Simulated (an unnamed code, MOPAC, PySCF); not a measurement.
Noncovalent pair: C2H2 (SMILES C#C) (first 4 atoms) with C2H2 (SMILES C#C); geometry from B3LYP-D3(BJ)/def2-TZVP, rigid monomers moved along the line of their centres of mass till C2···H7 is 2.47 Å.
(charge 0, multiplicity 1):
```xyz
8

C      0.738    -0.131    -0.667
C     -0.435     0.098    -0.750
H      1.779    -0.334    -0.595
H     -1.475     0.301    -0.825
C     -0.090     0.009     2.741
C     -0.175     0.018     3.935
H     -0.015     0.001     1.678
H     -0.251     0.025     4.995
```

| level | interaction energy (kcal/mol) | minus MP2/CBS(aug-cc-pVDZ, aug-cc-pVTZ) + ΔCCSD(T)/aug-cc-pVDZ |
|---|---|---|
| PM3 | -1.02 | 0.01 |
| PM6 | -0.10 | 0.92 |
| HF/STO-3G (no counterpoise) | 0.18 | 1.21 |
| HF/6-31G* | 0.59 | 1.62 |
| HF/aug-cc-pVDZ | 0.82 | 1.85 |
| PBE-D3(BJ)/def2-TZVPPD | -1.48 | -0.45 |
| BP86/6-31G* (no counterpoise) | -0.81 | 0.22 |
| B3LYP/3-21G (no counterpoise) | -1.68 | -0.65 |
| B3LYP/6-31G* | -0.36 | 0.67 |
| B3LYP/6-311+G** (no counterpoise) | -0.05 | 0.98 |
| M06-2X/6-31G* (no counterpoise) | -1.63 | -0.60 |
| MP2/6-31G* | -0.22 | 0.81 |
| MP2/CBS(aug-cc-pVDZ, aug-cc-pVTZ) | -1.27 | -0.24 |
| MP2/CBS(aug-cc-pVDZ, aug-cc-pVTZ) + ΔCCSD(T)/aug-cc-pVDZ | -1.03 | 0.00 |

 The comparison column counts from a level with limits of its own.

The rows run from -1.68 (B3LYP/3-21G (no counterpoise)) to 0.82 kcal/mol (HF/aug-cc-pVDZ).

Monomers are frozen at their geometry in the pair; levels with a basis set take the counterpoise correction. Rows marked so take none.

Correlated levels freeze the cores. CBS(a, b) extrapolates the correlation energy as X⁻³ and adds the Hartree–Fock energy of set b. Rows in 3-21G, 6-311+G**, 6-31G*, STO-3G carry no dispersion term and start afresh at each structure (6-31G* with six Cartesian d functions). MP2/6-31G* freezes PySCF's default core. The state reached by PM3, PM6 isn't checked.

Codes used: the unnamed code with Gaussian orbitals; MOPAC for PM3, PM6 (differences of heats of formation); PySCF for 3-21G rows, 6-311+G** rows, 6-31G* rows, STO-3G rows, the dispersion terms.
